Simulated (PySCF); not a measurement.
Isomers of C5H10O, one conformer each; single-point electronic energies without zero-point terms and without any empirical dispersion term.

Level: wB97X-D/pcSseg-2 in PySCF, non-relativistic, each on one gas-phase PBE0-D3(BJ)/def2-TZVP geometry that isn't relaxed in the solvent. The solvent is an IEF-PCM continuum (Bondi radii, 1.10 Å for H, scaled by 1.2). Only the electrostatic response of the medium enters.

```json
{"isomer": "`CCC(=O)CC`", "relative energy, gas (kcal/mol)": "0.0", "dipole (D)": "2.84"}
{"isomer": "`CCCC(C)=O`", "relative energy, gas (kcal/mol)": "0.4", "dipole (D)": "2.87"}
{"isomer": "`CC(=O)C(C)C`", "relative energy, gas (kcal/mol)": "0.8", "dipole (D)": "2.96"}
{"isomer": "`OC1CCCC1`", "relative energy, gas (kcal/mol)": "4.5", "dipole (D)": "1.52"}
{"isomer": "`CC(C)(C)C=O`", "relative energy, gas (kcal/mol)": "6.7", "dipole (D)": "2.87"}
{"isomer": "`CCCCC=O`", "relative energy, gas (kcal/mol)": "7.7", "dipole (D)": "2.81"}
{"isomer": "`C=COC(C)C`", "relative energy, gas (kcal/mol)": "22.3", "dipole (D)": "1.09"}
{"isomer": "`C=CCOCC`", "relative energy, gas (kcal/mol)": "29.9", "dipole (D)": "1.20"}
```

Task: How do the relative energies look in chloroform (ε = 4.711)?

Result: 
| isomer | relative energy, solvent (kcal/mol) | E(solvent) − E(gas) (kcal/mol) | dipole in solvent (D) |
| --- | --- | --- | --- |
| `CCC(=O)CC` | 0.0 | -3.8 | 3.65 |
| `CCCC(C)=O` | 0.1 | -4.0 | 3.65 |
| `CC(=O)C(C)C` | 0.7 | -3.9 | 3.74 |
| `OC1CCCC1` | 5.1 | -3.1 | 1.91 |
| `CC(C)(C)C=O` | 7.0 | -3.5 | 3.52 |
| `CCCCC=O` | 7.8 | -3.7 | 3.48 |
| `C=COC(C)C` | 23.9 | -2.2 | 1.36 |
| `C=CCOCC` | 31.1 | -2.6 | 1.58 |

The order is unchanged. Conformers: `[CH3:1][CH2:2][C:3](=[O:4])[CH2:5][CH3:6]` with C1–C2–C3–O4 9°, C2–C3–C5–C6 -172°; `[CH3:1][CH2:2][CH2:3][C:4]([CH3:5])=[O:6]` with C1–C2–C3–C4 177°, C2–C3–C4–C5 175°; `[CH3:1][C:2](=[O:3])[CH:4]([CH3:5])[CH3:6]` with C1–C2–C4–C5 -154°; `[OH:1][CH:2]1[CH2:3][CH2:4][CH2:5][CH2:6]1` with H–O1–C2–C3 -65°, O1–C2–C3–C4 -79°, C2–C3–C4–C5 -44°, C3–C4–C5–C6 34°, C4–C5–C6–C2 -12°; `[CH3:1][CH2:2][CH2:3][CH2:4][CH:5]=[O:6]` with C1–C2–C3–C4 180°, C2–C3–C4–C5 -179°, C3–C4–C5–O6 0°; `[CH2:1]=[CH:2][O:3][CH:4]([CH3:5])[CH3:6]` with C1–C2–O3–C4 0°, C2–O3–C4–C5 -157°; `[CH2:1]=[CH:2][CH2:3][O:4][CH2:5][CH3:6]` with C1–C2–C3–O4 -131°, C2–C3–O4–C5 -177°, C3–O4–C5–C6 179°. The gains span 1.8 kcal/mol, the gas-phase energies 29.9 kcal/mol.

Cost: 16 timed runs behind this (wB97X-D/pcSseg-2 NMR shielding; inputs of 16 atoms) needed 58 s to 1.8 min of wall time each (median 75 s), on one thread of various Arm Neoverse and Intel Xeon processors. The hosts were shared with other jobs.
